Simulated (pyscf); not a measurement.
PySCF, gas phase, ωB97X-D3(BJ)/def2-SVP geometries.

Problem. PBE/def2-TZVP puts the barrier of HO–SiH₂–AsH₂ (SMILES O[SiH2][AsH2]) + H₂ (SMILES [H][H]) → AsH₃ (SMILES [AsH3]) + HO–SiH₃ (SMILES O[SiH3]) (four-centre exchange; singlet surface; As–Si, H–H broken, As–H, H–Si formed) at 50.8 kcal/mol and the reaction energy at +2.7 kcal/mol, from the separated reactants. What do r²SCAN/def2-TZVP, B3LYP-D3(BJ)/def2-TZVP, ωB97M-D3(BJ)/def2-TZVP give on the same structures?

Solution. r²SCAN: ΔE‡ = 55.0 kcal/mol, ΔE = +2.8 kcal/mol; B3LYP-D3(BJ): ΔE‡ = 58.4 kcal/mol, ΔE = +1.8 kcal/mol; ωB97M-D3(BJ): ΔE‡ = 61.1 kcal/mol, ΔE = +0.8 kcal/mol. PBE's barrier lies under all of them, by 4.3 to 10.3 kcal/mol. Its reaction energy matches one of them and lies within 1.9 kcal/mol of the others. Low barriers are usual for a GGA, whose delocalisation error favours stretched bonds. On the product side the descent ends in a complex (not fully relaxed), 4.0 kcal/mol under the separated species and 61.6 kcal/mol under the saddle at ωB97X-D3(BJ)/def2-TZVP. The same reactants have a lower exit, to H₃Si–AsH₂ + H₂O (barrier +50.9 kcal/mol at ωB97M-D3(BJ)/def2-TZVP, against +61.1 kcal/mol here). One saddle was located; it need not be the lowest between these sides. Elements up to Kr have no core potential and no relativistic terms here.
